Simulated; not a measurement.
Chalcopyrite AgGaSe2 was calculated with r²SCAN-D4 (PAW).

Numerical settings: plane-wave cutoff 560 eV, 8×8×8 k mesh, Fermi–Dirac smearing 0.01 eV, no spin polarisation, scalar-relativistic PAW data made under PBE.

On both sides of the equilibrium volume: at 24.044 Å³/atom the pressure is 1.27 GPa and the direct gap at Γ 0.936 eV; at 25.025 Å³/atom they are -1.13 GPa and 0.825 eV. The fitted bulk modulus is 59.8 GPa.

### Question
Work out the volume deformation potential of this gap and its pressure coefficient, in two ways.

### Answer
a_V = dE_g/d ln V = (0.825 − 0.936)/ln(25.025/24.044) = -2.78 eV. Since dP = −B d ln V, dE_g/dP = −a_V/B = 46 meV/GPa. Straight from the pressures: (0.936 − 0.825)/(1.27 − (-1.13)) = 46 meV/GPa. At this level and over this range the gap at Γ widens under pressure.

Spin–orbit coupling is not included.

Note: the bulk modulus comes from volumes at which shape and atoms were relaxed.

The program is a code for electronic structure.
